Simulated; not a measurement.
**A barrier at the coupled-cluster level**

Start structure (CH6FSi, doublet), relaxed at PBE0-D4/def2-TZVP:

```xyz
9
angstrom
H 0.3897 0.2993 1.4032
Si -0.4932 1.4327 1.0446
F -1.0249 1.2079 -0.4500
C 0.6356 -1.7834 -1.2535
H 0.2534 2.7122 1.0796
H -1.6678 1.4898 1.9464
H 0.2440 -2.6818 -0.7988
H -0.0224 -0.9549 -1.4712
H 1.6856 -1.7217 -1.5005
```

The step: SiH₃F ([F][SiH3]) + CH₃ → SiH₂F ([F][SiH2]) + CH₄; bonds formed: H1–C4; bonds broken: H1–Si2. Program: an electronic-structure code. Basis: def2-TZVPP and def2-QZVPP. Cores are frozen in the correlated methods; orbitals are unrestricted. Extrapolation: Hartree–Fock as exp(−7.88 √X), correlation as X^−2.97. Energies below are by CCSD(T) at an estimated basis limit (MP2 extrapolated from triple and quadruple zeta, plus CCSD(T) − MP2 in triple zeta).

What are the electronic barrier and the energy of the step, from the start structure to the end structure? (Judge from chemistry; the value comes from the calculation.)

The calculation gives: Barrier 10.65 kcal/mol; step energy -12.71 kcal/mol (downhill); reverse barrier, their difference, 23.36 kcal/mol. Barrier and step energy count from the start structure, the reverse barrier from the end structure.

The saddle point: One imaginary mode of 963i cm⁻¹.
```tsv
pair	start (Å)	saddle (Å)	end (Å)
H1–C4	3.38	1.59	1.09
H1–Si2	1.48	1.61	3.66
```

Zero-point energy (harmonic, PBE0-D4): ZPE is 36.33 kcal/mol at the start and 35.82 kcal/mol at the saddle, so the barrier goes from 10.65 to 10.15 kcal/mol.

The T1 diagnostic stays at or below 0.015. ⟨S²⟩ of the unrestricted Hartree–Fock references: 0.75 to 0.78 (a pure state has 0.75). The start structure is not quite a true minimum (one mode of 42i cm⁻¹). The end structure is not quite a true minimum (one mode of 29i cm⁻¹).

Radical steps of this kind take place in plasma deposition and etching.

Labels in which every atom is bracketed show which atoms are joined, not bond orders.

For scale, one of the runs: CCSD(T)/def2-TZVPP, 188 basis functions (an equivalent command: `dft run in.yaml --threads 4`). Hardware: 4 CPU threads, shared host. Wall time 74 s; peak host memory 5 GiB.
